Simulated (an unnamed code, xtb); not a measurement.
C3HFO: which of two isomers lies lower

Structure X is `O=C=C=CF`, a singlet and structure Y is `O=C1C=C1F`, a singlet. Both are isolated molecules in the gas phase, relaxed with BLYP-D3(BJ)/def2-SVP.

Runs give these differences E(Y) − E(X): GFN2-xTB +17.6 kcal/mol; HF/STO-3G +4.5 kcal/mol (at GFN2-xTB geometries); r2SCAN-D4/def2-SVP +14.4 kcal/mol (at GFN2-xTB geometries).

Estimate E(Y) − E(X) at the level CCSD(T)/def2-TZVP.

Calculated at CCSD(T)/def2-TZVP: E(Y) − E(X) = +14.5 kcal/mol, so structure X lies lower.

How the difference moves with the method:

```tsv
level	geometry	E(Y) − E(X) (kcal/mol)	departure from the last row (kcal/mol)	job, with rough time for the two
GFN2-xTB	GFN2-xTB	+17.6	+3.1	optimisation
HF/STO-3G	GFN2-xTB	+4.5	−10.0	single point, 0.18 s
r2SCAN-D4/def2-SVP	GFN2-xTB	+14.4	−0.2	single point, 1.5 s
BLYP-D3(BJ)/def2-SVP	BLYP-D3(BJ)/def2-SVP	+19.4	+4.9	optimisation, 10 s
HF/def2-TZVP	BLYP-D3(BJ)/def2-SVP	+11.0	−3.5	part of the CCSD(T) run
MP2/def2-TZVP	BLYP-D3(BJ)/def2-SVP	+14.6	+0.1	part of the CCSD(T) run
CCSD(T)/def2-TZVP	BLYP-D3(BJ)/def2-SVP	+14.5		single point, 22 s
```

As drawn, Y has 2 C–C in place of 1 C=C. Structure X has no ring, Y a 3-membered ring.

The levels shown agree on the order. The largest departure from CCSD(T)/def2-TZVP is that of HF/STO-3G, 10.0 kcal/mol.

With harmonic frequencies from BLYP-D3(BJ)/def2-SVP (ideal gas, rigid rotor, one conformer each, 298.15 K, 1 atm): on the last row, ΔE + ΔZPE = +14.1, ΔH = +13.8, ΔG = +14.6 kcal/mol.

The correlated steps freeze 5 core orbitals. Codes used: unnamed code, xtb 6.7.1; the last row on 2 threads of Intel(R) Xeon(R) 6975P-C (Granite Rapids) on a shared host.
